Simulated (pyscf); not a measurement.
H₃C–CH₂–Cl (SMILES CCCl) + Br⁻ (SMILES [Br-]) → Cl⁻ (SMILES [Cl-]) + H₃C–CH₂–Br (SMILES CCBr), a substitution at C (singlet surface; C–Cl broken, Br–C formed). Optimised with ωB97X-D3(BJ)/def2-SVPD in PySCF. Energies in kcal/mol from the separated reactants.

Small-basis levels: PySCF, no dispersion term, spherical d functions. 

Q: Quick SVWN5/6-31G*+LANL2DZ single points give ΔE‡ = -5.8 kcal/mol and ΔE = +13.8 kcal/mol. What does ωB97M-D3(BJ)/def2-TZVPD give, and how far is the quick result from it?

A: ωB97M-D3(BJ)/def2-TZVPD gives ΔE‡ = 9.9 kcal/mol and ΔE = +8.8 kcal/mol. SVWN5/6-31G*+LANL2DZ lies 15.6 kcal/mol under it in the barrier and 4.9 kcal/mol over it in the reaction energy, so on this step it does not hold to within 3.0 kcal/mol. At SVWN5/6-31G*+LANL2DZ this geometry lies under the separated species of both sides, so its ΔE‡ is no barrier from them; one from the ion-molecule complex may remain. ωB97M-D3(BJ)/def2-TZVPD has limits of its own. On the reactant side the descent ends in a complex, 6.6 kcal/mol under the separated species and 17.0 kcal/mol under the saddle at ωB97X-D3(BJ)/def2-TZVPD. On the product side the descent ends in an ion-molecule complex, 12.0 kcal/mol under the separated species and 14.3 kcal/mol under the saddle at ωB97X-D3(BJ)/def2-TZVPD. One saddle was located; it need not be the lowest between these sides. The angle at the attacked C is 164°. In the def2 sets elements up to Kr have no core potential.
